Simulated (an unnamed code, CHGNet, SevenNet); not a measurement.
**Chalcopyrite AgAlS2: properties by level of theory**

```json
[
 {"level (code)": "CHGNet 0.3.0", "lattice parameter a (Å)": "[?]", "c axis length (Å)": "10.350"},
 {"level (code)": "CHGNet-r²SCAN", "lattice parameter a (Å)": "5.784", "c axis length (Å)": "[?]"},
 {"level (code)": "SevenNet-0", "lattice parameter a (Å)": "[?]", "c axis length (Å)": "[?]"},
 {"level (code)": "LDA (unnamed code)", "lattice parameter a (Å)": "5.553", "c axis length (Å)": "[?]"},
 {"level (code)": "PBE-D3(BJ) (unnamed code)", "lattice parameter a (Å)": "5.680", "c axis length (Å)": "[?]"},
 {"level (code)": "r²SCAN+rVV10 (unnamed code)", "lattice parameter a (Å)": "[?]", "c axis length (Å)": "10.293"}
]
```

Question: What belongs in the gaps?

Answer: 
- CHGNet 0.3.0, lattice parameter a (Å): 5.788
- CHGNet-r²SCAN, c axis length (Å): 10.067
- SevenNet-0, lattice parameter a (Å): 5.780
- SevenNet-0, c axis length (Å): 10.433
- LDA (unnamed code), c axis length (Å): 10.408
- PBE-D3(BJ) (unnamed code), c axis length (Å): 10.326
- r²SCAN+rVV10 (unnamed code), lattice parameter a (Å): 5.708

The unnamed code's density-functional and Hartree–Fock values are scalar-relativistic unless marked +SOC, with PAW data made under PBE.

Computed values are for the static lattice.
